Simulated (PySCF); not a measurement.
Isomers of C6H12.

All values: CAM-B3LYP/def2-SVPD (PySCF) at PBE0-D3(BJ)/def2-SVP geometries, gas phase, one conformer each. Core orbitals are frozen in the response; Δα² is half the sum of the squared differences of the principal polarisabilities. Dipoles and anisotropies that the point group forbids are given as zero.

Task: Rank by HOMO–LUMO gap, highest first.
A. `[CH3:1]/[CH:2]=[CH:3]/[CH2:4][CH2:5][CH3:6]` with C2–C3–C4–C5 -120°, C3–C4–C5–C6 65°
B. `[CH3:1][C:2]1([CH3:3])[CH2:4][CH2:5][CH2:6]1` with C1–C2–C4–C5 -96°, C2–C4–C5–C6 -17°, C4–C5–C6–C2 17°, C1–C2–C6–C5 96°
C. `[CH2:1]=[CH:2][CH2:3][CH:4]([CH3:5])[CH3:6]` with C1–C2–C3–C4 -122°, C2–C3–C4–C5 62°
D. 2,3-dimethyl-2-butene, `CC(C)=C(C)C`
E. `[CH3:1][CH2:2][CH:3]=[C:4]([CH3:5])[CH3:6]` with C1–C2–C3–C4 -113° (2-methyl-2-pentene)
F. `[CH2:1]1[CH2:2][CH2:3][CH2:4][CH2:5][CH2:6]1` with C6–C1–C2–C3 54°, C1–C2–C3–C4 -54°, C2–C3–C4–C5 54°, C3–C4–C5–C6 -54° (cyclohexane)

Result: F (11.21 eV), B (10.97 eV), C (10.07 eV), A (9.69 eV), E (9.24 eV), D (8.95 eV).

Task: Rank by HOMO energy, highest first.
A. `[CH3:1][CH2:2]/[CH:3]=[CH:4]/[CH2:5][CH3:6]` with C1–C2–C3–C4 118°, C3–C4–C5–C6 118° (trans-3-hexene)
B. `CC(C)=C(C)C` (2,3-dimethyl-2-butene)
C. `[CH2:1]1[CH2:2][CH2:3][CH2:4][CH2:5][CH2:6]1` with C6–C1–C2–C3 54°, C1–C2–C3–C4 -54°, C2–C3–C4–C5 54°, C3–C4–C5–C6 -54°
D. `[CH2:1]=[CH:2][CH2:3][CH:4]([CH3:5])[CH3:6]` with C1–C2–C3–C4 -122°, C2–C3–C4–C5 62° (4-methyl-1-pentene)
E. `[CH3:1][CH2:2][CH:3]=[C:4]([CH3:5])[CH3:6]` with C1–C2–C3–C4 -113°
F. `[CH3:1][C:2]1([CH3:3])[CH2:4][CH2:5][CH2:6]1` with C1–C2–C4–C5 -96°, C2–C4–C5–C6 -17°, C4–C5–C6–C2 17°, C1–C2–C6–C5 96°

Result: B (-7.63 eV), E (-7.94 eV), A (-8.28 eV), D (-8.69 eV), F (-9.64 eV), C (-9.77 eV).

Task: Rank by vertical ionisation energy (ΔSCF), highest first.
A. `[CH3:1][C:2]1([CH3:3])[CH2:4][CH2:5][CH2:6]1` with C1–C2–C4–C5 -96°, C2–C4–C5–C6 -17°, C4–C5–C6–C2 17°, C1–C2–C6–C5 96°
B. `[CH2:1]=[CH:2][CH2:3][CH:4]([CH3:5])[CH3:6]` with C1–C2–C3–C4 -122°, C2–C3–C4–C5 62° (4-methyl-1-pentene)
C. `[CH2:1]1[CH2:2][CH2:3][CH2:4][CH2:5][CH2:6]1` with C6–C1–C2–C3 54°, C1–C2–C3–C4 -54°, C2–C3–C4–C5 54°, C3–C4–C5–C6 -54° (cyclohexane)
D. `[CH3:1]/[CH:2]=[CH:3]/[CH2:4][CH2:5][CH3:6]` with C2–C3–C4–C5 -120°, C3–C4–C5–C6 65° (trans-2-hexene)
E. `CC(C)=C(C)C` (2,3-dimethyl-2-butene)
F. `[CH3:1][CH2:2][CH:3]=[C:4]([CH3:5])[CH3:6]` with C1–C2–C3–C4 -113° (2-methyl-2-pentene)

Result: C (10.55 eV), A (10.34 eV), B (9.55 eV), D (9.02 eV), F (8.67 eV), E (8.33 eV).

All values together:

| SMILES | μ (D) | HOMO (eV) | LUMO (eV) | α (Å³) | Δα (Å³) | ΔSCF removal energy (eV) |
| --- | --- | --- | --- | --- | --- | --- |
| CC/C=C/CC | 0.02 | -8.28 | 1.41 | 11.50 | 4.86 | 9.03 |
| CC1(C)CCC1 | 0.02 | -9.64 | 1.33 | 10.52 | 1.01 | 10.34 |
| C=CCC(C)C | 0.39 | -8.69 | 1.39 | 11.21 | 3.61 | 9.55 |
| CCC=C(C)C | 0.27 | -7.94 | 1.31 | 11.45 | 4.71 | 8.67 |
| CC(C)=C(C)C | 0.00 | -7.63 | 1.31 | 11.44 | 4.98 | 8.33 |
| C=C[C@H](C)CC | 0.35 | -8.74 | 1.43 | 11.19 | 2.70 | 9.57 |
| C1CCCCC1 | 0.00 | -9.77 | 1.45 | 10.35 | 1.31 | 10.55 |
| C/C=C/CCC | 0.03 | -8.23 | 1.45 | 11.34 | 4.12 | 9.02 |

Conformers: `[CH3:1][CH2:2]/[CH:3]=[CH:4]/[CH2:5][CH3:6]` with C1–C2–C3–C4 118°, C3–C4–C5–C6 118°; `[CH3:1][C:2]1([CH3:3])[CH2:4][CH2:5][CH2:6]1` with C1–C2–C4–C5 -96°, C2–C4–C5–C6 -17°, C4–C5–C6–C2 17°, C1–C2–C6–C5 96°; `[CH2:1]=[CH:2][CH2:3][CH:4]([CH3:5])[CH3:6]` with C1–C2–C3–C4 -122°, C2–C3–C4–C5 62°; `[CH3:1][CH2:2][CH:3]=[C:4]([CH3:5])[CH3:6]` with C1–C2–C3–C4 -113°; `[CH2:1]=[CH:2][C@H:3]([CH3:4])[CH2:5][CH3:6]` with C1–C2–C3–C4 -117°, C2–C3–C5–C6 -62°; `[CH2:1]1[CH2:2][CH2:3][CH2:4][CH2:5][CH2:6]1` with C6–C1–C2–C3 54°, C1–C2–C3–C4 -54°, C2–C3–C4–C5 54°, C3–C4–C5–C6 -54°; `[CH3:1]/[CH:2]=[CH:3]/[CH2:4][CH2:5][CH3:6]` with C2–C3–C4–C5 -120°, C3–C4–C5–C6 65°.

Task: By how much does the ΔSCF value exceed −ε(HOMO) over the species that have both?

Result: By 0.70 to 0.86 eV, 0.77 eV on average, over 8 species.

Run times: 8 timed runs behind this (TDDFT CAM-B3LYP/def2-SVPD; inputs of 18 atoms) needed 52 s to 2.8 min of wall time each (median 2.1 min), on one thread of Intel Xeon Platinum 8259CL (where recorded). Some hosts were shared, so the times are rough.
